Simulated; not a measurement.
A run for the program: R-PBE/def2-TZVPPD on CH6Si (SMILES C[SiH3]) with ghost functions, monomers drawn apart or pushed together. Files ending in .json are basis or fitting sets from the Basis Set Exchange.

Input:
```yaml
crystal:
  periodic: [false, false, false]
  atoms:
    - {symbol: C, position_ang: [-0.11692430, 0.93249418, 4.08611492]}
    - {symbol: Si, position_ang: [0.26095195, -0.82795734, 3.56958400]}
    - {symbol: H, position_ang: [-1.10909218, 1.00205175, 4.53559086]}
    - {symbol: H, position_ang: [-0.08523981, 1.60342732, 3.22621527]}
    - {symbol: H, position_ang: [0.61206611, 1.28435094, 4.81843683]}
    - {symbol: H, position_ang: [0.21318926, -1.74884141, 4.73077180]}
    - {symbol: H, position_ang: [1.59976546, -0.92314945, 2.94056145]}
    - {symbol: H, position_ang: [-0.73885701, -1.30159023, 2.57494158]}
basis:
  gaussian:
    orbitals: def2-TZVPPD.json
    ghost_atoms:
      - {symbol: I, position_ang: [-0.54800288, 1.27885211, -0.48810470]}
      - {symbol: H, position_ang: [-0.81436029, -0.01915501, 0.43963663]}
hamiltonian:
  xc: {name: PBE}
scf: {lower_state_search: off}
```

Program output:

```
Functional definition: PBE
[...]
these checks for a lower state are left out or cut short: stability, starts, cluster_reference, orbital_swaps, neighbouring_geometries, increment
integrals: 0.19 GiB planned
1223 factors; their error is unknown
mean field: 1.29 GiB planned
mean field evaluation 1: about -8998.9590 eV, gradient 6.0e1 eV
mean field evaluation 2: about -8986.9185 eV, gradient 8.1e1 eV
mean field evaluation 4: about -9007.2134 eV, gradient 2.7e0 eV
mean field evaluation 8: about -9007.2328 eV, gradient 1.1e-1 eV
mean field evaluation 16: about -9007.2064 eV, gradient 1.0e-4 eV
mean field -9007.20637572 eV, -331.0087290040 hartree, gradient 2.9e-6 eV, S^2 0.000000; 0 other end points of the search recorded, 0 dependent functions left out
reference -9007.20642208 eV, -331.0087307077 hartree; 13, 13 occupied and 250, 250 virtual orbitals, 1223 factors
Total energy: -9007.20642208 eV, -331.0087307077 hartree
Checks for a lower state left out: stability, starts, cluster_reference, orbital_swaps, neighbouring_geometries, increment
```

The run converged.

Cost: about 3.0 core-seconds (a rough figure).
